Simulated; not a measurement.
The Al1–Cl2 bond of AlCl is stretched (multiplicity 1).


Frozen-core correlation.

Codes used: the program. Values without a source in brackets are computed.

Natural occupations of CASSCF(10,8)/cc-pV(D+d)Z:

```
R (Å)                                      occupations
-----  -----------------------------------------------
2.160  1.999 1.997 1.997 1.988 1.884 0.060 0.060 0.014
3.780  2.000 1.998 1.998 1.954 1.900 0.050 0.050 0.050
8.641  2.000 2.000 2.000 1.912 1.000 0.997 0.046 0.044
```

Problem. Count the electrons that have left the 5 most occupied orbitals, and the effectively unpaired electrons Σ min(n, 2 − n).

Solution. 
- R = 2.160 Å: 0.13 electrons in the weakly occupied orbitals, 0.27 unpaired
- R = 3.780 Å: 0.15 electrons in the weakly occupied orbitals, 0.30 unpaired
- R = 8.641 Å: 1.09 electrons in the weakly occupied orbitals, 2.18 unpaired
Each bonding pair that breaks into one electron on either fragment adds two; pairs that stay whole add only the little that their own correlation moves into empty orbitals.
